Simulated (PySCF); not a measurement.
Choosing a basis for TDDFT

Compound: ethyl vinyl ether, C₄H₈O.
InChI=1S/C4H8O/c1-3-5-4-2/h3H,1,4H2,2H3

TDDFT with PBE0 (PySCF), vertical singlets, core orbitals frozen in the response, spherical d and f functions. Isolated species at its PBE0-D3(BJ)/def2-SVP geometry (one conformer only).

| basis | functions | diffuse | S1 (eV) | S2 (eV) | S3 (eV) | S4 (eV) | S5 (eV) | LUMO (eV) | α (au) |
| --- | --- | --- | --- | --- | --- | --- | --- | --- | --- |
| 6-31G* | 86 | no | 7.56 | 8.20 | 8.27 | 8.79 | 8.88 | 1.50 | 45.5 |
| 6-31+G* | 106 | yes | 6.07 | 6.38 | 6.62 | 6.90 | 7.12 | 0.57 | 52.8 |
| def2-SVP | 110 | no | 7.45 | 7.47 | 7.76 | 8.16 | 8.70 | 1.18 | 47.5 |
| def2-SVPD | 167 | yes | 6.40 | 6.85 | 7.07 | 7.12 | 7.90 | 0.81 | 56.2 |
| aug-cc-pVDZ | 187 | yes | 5.68 | 6.06 | 6.21 | 6.49 | 6.84 | -0.01 | 58.2 |
| def2-TZVP | 203 | no | 6.90 | 7.11 | 7.39 | 7.61 | 8.19 | 0.91 | 54.3 |
| def2-TZVPD | 260 | yes | 6.00 | 6.42 | 6.60 | 6.98 | 7.27 | 0.37 | 57.8 |

Problem. How much do these states and the polarisability depend on the basis?

Solution. States are compared by their number. Against the largest diffuse basis here (def2-TZVPD, itself not a converged limit), sets without diffuse functions differ by up to 1.56 eV in S1 and 1.61 eV in S5; the smaller diffuse sets differ by up to 0.41 and 0.63 eV. State by state, the largest deviation of a set without diffuse functions is S1 1.56, S2 1.77, S3 1.67, S4 1.81, S5 1.61 eV. The same number needn't mean the same state in each row. Against def2-TZVPD the polarisability deviates by -21% in 6-31G*, -9% in 6-31+G*, -18% in def2-SVP, -3% in def2-SVPD, +1% in aug-cc-pVDZ, -6% in def2-TZVP. A single + in a Pople set puts diffuse functions on heavy atoms only.

Wall time of the runs with 13 atoms in the input: TDDFT PBE0/6-31G*, 9.1 s; TDDFT PBE0/6-31+G*, 11 s; TDDFT PBE0/def2-SVP, 12 s; TDDFT PBE0/aug-cc-pVDZ, 24 s; TDDFT PBE0/def2-TZVP, 27 s; TDDFT PBE0/def2-TZVPD, 37 s; TDDFT PBE0/def2-SVPD, 53 s. They ran on one thread of Arm Neoverse N1 or Arm Neoverse V1. Each time covers all that its run computed. The hosts were shared, so the times are rough.
